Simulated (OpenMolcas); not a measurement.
# Si2 (disilicon), run twice

Aim: the energy of Si2 (disilicon) at UN12/ANO-R3 (sfX2C).

The results are computed with OpenMolcas 26.06.

8 further runs of the same task are left out: 8 set aside as unsound or not needed.

## Step 1: The molecule

The species is Si2 (2 atoms), meant as a triplet with charge 0. SMILES: `[Si]=[Si]`. The coordinates come from a GFN2-xTB relaxation.

Bond lengths: Si1–Si2 2.174 Å.

## Step 2: The input as first written

job.input reads:

```
* Si2 Kohn-Sham DFT
>>> EXPORT MOLCAS_PRINT=2
&GATEWAY
Coord
2
bohr
Si     0.00000000     0.00000000     0.00000000
Si     0.00000000     0.00000000     4.10866144
Basis = ANO-R3
Group = NoSym
&SEWARD
&SCF
UHF
Spin = 3
KSDFT = 2
1.0 GGA_X_N12
1.0 GGA_C_N12
Thresholds = 0.001 0.1 0.1 1
PrOrbitals = 0
```

Run with:

```console
export MOLCAS_MEM=1860
pymolcas job.input > job.log
```

The program printed:

```text
--- Start Module: gateway ---
[...]
--- Stop Module: gateway /rc=_RC_ALL_IS_WELL_ ---
--- Start Module: seward ---
[...]
      Basis functions          128
--- Stop Module: seward /rc=_RC_ALL_IS_WELL_ ---
[...]
--- Start Module: scf ---
[...]
       Convergence after  11 Iterations
[...]
 ###    WARNING: Warning:                                                    ###
 ###     The program may have converged to a solution                        ###
 ###    with partial occupation numbers!                                     ###
[...]
::    Total KS-DFT energy                            -580.0569412209
[...]
      Total spin, S                                     1.0007041547
[...]
      Total electronic charge=   28.000000
      Total            charge=   -0.000000
[...]
      Dipole Moment (debye):
      Origin of the operator (angstrom)=    0.0000    0.0000    1.0871
                   X= -6.2499E-12               Y=  3.7273E-12               Z=  6.9863E-08           Total=  6.9863E-08
      Quadrupole Moment (debye*angstrom):
[...]
--- Stop Module: scf /rc=_RC_ALL_IS_WELL_ ---
[...]
```

It took 20 s on 1 thread of Arm Neoverse V1, shared host; peak memory 0.89 GiB.

## Step 3: What went wrong

The run finished; that doesn't make the result usable.

Among its listed settings the sound run differs in this, and the input shows the rest: SCF convergence threshold 1e-11 in place of 0.001; scf thresholds (1e-11, 1e-08, 1e-08, 1e-07) in place of (0.001, 0.1, 0.1, 1). 

## Step 4: The mended input

job.input: that of step 2 with these lines changed.

```diff
@@ -1,3 +1 @@
-* Si2 Kohn-Sham DFT
->>> EXPORT MOLCAS_PRINT=2
 &GATEWAY
@@ -17,3 +15,3 @@
 1.0 GGA_C_N12
-Thresholds = 0.001 0.1 0.1 1
+Thresholds = 1e-11 1e-08 1e-08 1e-07
 PrOrbitals = 0
```

Run with:

```console
export MOLCAS_MEM=1860
pymolcas job.input > job.log
```

The program printed:

```text
--- Start Module: gateway ---
[...]
--- Stop Module: gateway /rc=_RC_ALL_IS_WELL_ ---
--- Start Module: seward ---
[...]
      Basis functions          128
--- Stop Module: seward /rc=_RC_ALL_IS_WELL_ ---
[...]
--- Start Module: scf ---
[...]
       Convergence after  40 Iterations
[...]
::    Total KS-DFT energy                            -580.0587115624
[...]
      Total spin, S                                     1.0010518413
[...]
      Total electronic charge=   28.000000
      Total            charge=   -0.000000
[...]
      Dipole Moment (debye):
      Origin of the operator (angstrom)=    0.0000    0.0000    1.0871
                   X= -2.1754E-10               Y=  1.3793E-08               Z=  1.7988E-10           Total=  1.3796E-08
      Quadrupole Moment (debye*angstrom):
[...]
--- Stop Module: scf /rc=_RC_ALL_IS_WELL_ ---
[...]
```

It took 49 s on 1 thread of Arm Neoverse V1, shared host; peak memory 0.92 GiB.

## Step 5: Summary of results

Level: UN12/ANO-R3 (sfX2C).

| quantity | value |
| --- | --- |
| total energy | -580.05871 Eh |
| dipole moment | 0.00 D |
| HOMO energy (highest over α and β) | -4.67 eV |
| LUMO energy (lowest over α and β) | -4.54 eV |
| ⟨S²⟩ | 2.003 |

In words: The first attempt's energy was +0.048 eV off this one. 
